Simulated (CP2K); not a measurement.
**BHO2 (SMILES O=BO): MP2/def2-TZVPP**

Aim: the energy change on altering one bond length of BHO2 at MP2/def2-TZVPP, from 2 runs. 

The calculation is run with CP2K 2026.2.

1 further run of the same task is left out (set aside as unsound or not needed).

## Step 1: Starting point

BHO2: 4 atoms, total charge 0, spin state singlet. As SMILES, `O=BO`. The shape is that of a PBE0-D4/def2-TZVP optimisation.

Bond lengths: O1–B2 1.210 Å, B2–O3 1.322 Å, O3–H4 0.960 Å. Angles: O1–B2–O3 177.5°, B2–O3–H4 117.0°.

## Step 2: A single-point energy at MP2/def2-TZVPP

qs.inp

```
&force_eval
  method QS
  &dft
    basis_set_file_name ./def2_tzvpp.basis
    potential_file_name POTENTIAL
    &qs
      method GAPW
      eps_default 1.0E-10
    &end qs
    &mgrid
      cutoff 280
      rel_cutoff 50
      ngrids 4
    &end mgrid
    &poisson
      periodic NONE
      poisson_solver MULTIPOLE
    &end poisson
    &scf
      scf_guess ATOMIC
      eps_scf 1.0E-07
      max_scf 150
      added_mos 3
      &diagonalization
        algorithm STANDARD
      &end diagonalization
      &mixing
        method DIRECT_P_MIXING
        alpha 0.4
      &end mixing
    &end scf
    # functional
    &xc
      &xc_functional NONE
      &end xc_functional
      # exact exchange
      &hf
        fraction 1
        &screening
          eps_schwarz 1.0E-10
        &end screening
        &memory
          max_memory 1050
        &end memory
      &end hf
      &wf_correlation
        &mp2
          method DIRECT_CANONICAL
        &end mp2
        memory 900
      &end wf_correlation
    &end xc
    &print
      &moments
        periodic F
        reference COM
        max_moment 1
      &end moments
      &mo ON
        energies T
        occupation_numbers T
        ndigits 6
        &each
          qs_scf 0
        &end each
        add_last NUMERIC
      &end mo
      &lowdin ON
      &end lowdin
      &hirshfeld OFF
      &end hirshfeld
      &mo_molden ON
        ndigits 8
      &end mo_molden
    &end print
  &end dft
  # structure
  &subsys
    &cell
      abc 9.7 7.9 8.2
      periodic NONE
    &end cell
    &coord
      O      3.491300     4.388500     4.707100
      B      4.622500     3.997000     4.527200
      O      5.863100     3.563000     4.387200
      H      6.208700     3.511500     3.492900
    &end coord
    &kind O
      basis_set def2-TZVPP
      potential ALL
      lebedev_grid 194
      radial_grid 100
    &end kind
    &kind B
      basis_set def2-TZVPP
      potential ALL
      lebedev_grid 194
      radial_grid 100
    &end kind
    &kind H
      basis_set def2-TZVPP
      potential ALL
      lebedev_grid 194
      radial_grid 100
    &end kind
  &end subsys
&end force_eval
&global
  project_name qs
  run_type ENERGY
  print_level MEDIUM
&end global
```

Command:

```bash
$ OMP_NUM_THREADS=1 cp2k.psmp -i qs.inp > qs.out 2>&1
```

Log:

```text
CP2K| version string:                                       CP2K version 2026.2
[...]
 GLOBAL| Method name                                                        CP2K
[...]
 GLOBAL| Run type                                                         ENERGY
[...]
 DFT| Spin restricted Kohn-Sham (RKS) calculation                            RKS
 DFT| Multiplicity                                                             1
[...]
 DFT| Charge                                                                   0
[...]
 QS| Method:                                                                GAPW
[...]
 QS| Density cutoff [a.u.]:                                                140.0
[...]
 QS| Relative density cutoff [a.u.]:                                        25.0
[...]
                             - Atoms:                                          4
[...]
                             - Spherical basis functions:                    107
[...]
 Number of electrons:                                                         22
[...]
     1 P_Mix/Diag. 0.40E+00    4.3     0.52103007      -175.4693904931 -1.75E+02
[...]
    19 DIIS/Diag.  0.30E-06    0.4     0.00000008      -175.1609641524 -5.40E-13
  *** SCF run converged in    19 steps ***
[...]
  Overlap energy of the core charge distribution:               0.00009115686520
  Self energy of the core charge distribution:               -163.48305222341338
  Core Hamiltonian energy:                                    -18.92165111190516
  Hartree energy:                                              44.75332072525691
  Exchange-correlation energy:                                  0.00000000000000
  Hartree-Fock Exchange energy:                               -20.80994735485448
[...]
                     Mulliken Population Analysis
 #  Atom  Element  Kind  Atomic population                           Net charge
       1     O        1          8.415613                             -0.415613
       2     B        2          4.439044                              0.560956
       3     O        1          8.409103                             -0.409103
       4     H        3          0.736240                              0.263760
 # Total charge                             22.000000                 -0.000000
[...]
  Dipole moment [Debye]
    X=  0.3468498E+01 Y= -0.1078324E+01 Z= -0.2163364E+01  Total=      4.2276947
[...]
 ENERGY| Total FORCE_EVAL ( QS ) energy [hartree]           -175.774453382070021
[...]
```

Wall time 15 s (1 thread of Arm Neoverse V2, shared host); peak memory 0.48 GiB.

## Step 3: The distorted shape, same level

gas.inp

```
&global
    project gas
    run_type ENERGY
    print_level MEDIUM
&end

&force_eval
    method Quickstep
    &dft
        basis_set_file_name ./def2_tzvpp.basis
        potential_file_name POTENTIAL
        &qs
            method GAPW
            eps_default 1.0E-10
        &end
        # plane-wave cutoff in Ry
        &mgrid
            cutoff 280
            rel_cutoff 50
            ngrids 4
        &end
        # isolated system
        &poisson
            periodic NONE
            poisson_solver MULTIPOLE
        &end
        # SCF settings
        &scf
            scf_guess ATOMIC
            eps_scf 1.0E-07
            max_scf 100
            added_mos 5
            &diagonalization
                algorithm STANDARD
            &end
            &mixing
                method DIRECT_P_MIXING
                alpha 0.4
            &end
        &end
        &xc
            &xc_functional NONE
            &end
            # exact exchange
            &hf
                fraction 1
                &screening
                    eps_schwarz 1.0E-10
                &end
                &memory
                    max_memory 1050
                &end
            &end
            # correlation from orbitals
            &wf_correlation
                &mp2
                    method DIRECT_CANONICAL
                &end
                memory 900
            &end
        &end
        &print
            &moments
                periodic F
                reference COM
                max_moment 1
            &end
            &mo ON
                energies T
                occupation_numbers T
                ndigits 6
                &each
                    qs_scf 0
                &end
                add_last NUMERIC
            &end
            &lowdin ON
            &end
            &hirshfeld OFF
            &end
        &end
    &end
    &subsys
        &cell
            abc 10 7.9 8.9
            periodic NONE
        &end
        &coord
            UNIT bohr
            O     -3.4611524     1.0671227     2.1616502
            B     -1.3234943     0.3272949     1.8216884
            O      1.0209000    -0.4928462     1.5571268
            H      2.1964287    -0.6680182    -1.4847578
        &end
        &topology
            &center_coordinates
            &end
        &end
        &kind O
            basis_set def2-TZVPP
            potential ALL
            lebedev_grid 194
            radial_grid 100
        &end
        &kind B
            basis_set def2-TZVPP
            potential ALL
            lebedev_grid 194
            radial_grid 100
        &end
        &kind H
            basis_set def2-TZVPP
            potential ALL
            lebedev_grid 194
            radial_grid 100
        &end
    &end
&end
```

Command:

```bash
$ OMP_NUM_THREADS=1 cp2k.psmp -i gas.inp > gas.out 2>&1
```

Log:

```text
CP2K| version string:                                       CP2K version 2026.2
[...]
 GLOBAL| Method name                                                        CP2K
[...]
 GLOBAL| Run type                                                         ENERGY
[...]
 DFT| Spin restricted Kohn-Sham (RKS) calculation                            RKS
 DFT| Multiplicity                                                             1
[...]
 DFT| Charge                                                                   0
[...]
 QS| Method:                                                                GAPW
[...]
 QS| Density cutoff [a.u.]:                                                140.0
[...]
 QS| Relative density cutoff [a.u.]:                                        25.0
[...]
                             - Atoms:                                          4
[...]
                             - Spherical basis functions:                    107
[...]
 Number of electrons:                                                         22
[...]
     1 P_Mix/Diag. 0.40E+00    4.2     0.52198624      -175.0411968423 -1.75E+02
[...]
    19 DIIS/Diag.  0.39E-06    0.4     0.00000007      -174.9845650720 -2.84E-13
  *** SCF run converged in    19 steps ***
[...]
  Overlap energy of the core charge distribution:               0.00009110417490
  Self energy of the core charge distribution:               -163.48305222341338
  Core Hamiltonian energy:                                    -19.42789253960762
  Hartree energy:                                              45.37081829877896
  Exchange-correlation energy:                                  0.00000000000000
  Hartree-Fock Exchange energy:                               -20.58596865954788
[...]
                     Mulliken Population Analysis
 #  Atom  Element  Kind  Atomic population                           Net charge
       1     O        1          8.433927                             -0.433927
       2     B        2          4.426578                              0.573422
       3     O        1          8.553849                             -0.553849
       4     H        3          0.585647                              0.414353
 # Total charge                             22.000000                 -0.000000
[...]
  Dipole moment [Debye]
    X=  0.4269717E+01 Y= -0.1245969E+01 Z= -0.3655539E+01  Total=      5.7572468
[...]
 ENERGY| Total FORCE_EVAL ( QS ) energy [hartree]           -175.626208064057664
[...]
```

It took 15 s on 1 thread of Arm Neoverse V2, shared host; peak memory 0.49 GiB.

## Step 4: Results

At MP2/def2-TZVPP:

| quantity | value |
| --- | --- |
| first shape: total energy | -175.77445 Eh |
| first shape: dipole moment (of the density that the program reports) | 4.23 D |
| first shape: HOMO energy (Hartree–Fock orbitals) | -13.37 eV |
| first shape: LUMO energy (Hartree–Fock orbitals) | 2.04 eV |
| first shape: HOMO–LUMO gap (Hartree–Fock orbitals) | 15.41 eV |
| first shape: correlation energy | -613.5 mEh |
| distorted shape: total energy | -175.62621 Eh |
| distorted shape: dipole moment (of the density that the program reports) | 5.76 D |
| distorted shape: HOMO energy (Hartree–Fock orbitals) | -12.77 eV |
| distorted shape: LUMO energy (Hartree–Fock orbitals) | -2.00 eV |
| distorted shape: HOMO–LUMO gap (Hartree–Fock orbitals) | 10.76 eV |
| distorted shape: correlation energy | -641.6 mEh |
| energy change with the O3–H4 bond stretched from 0.960 to 1.728 Å | 4.034 eV |

With the O3–H4 bond stretched from 0.960 to 1.728 Å the energy rises by 4.03 eV (389 kJ/mol). The first shape isn't relaxed at this level, so the change isn't measured from a minimum.
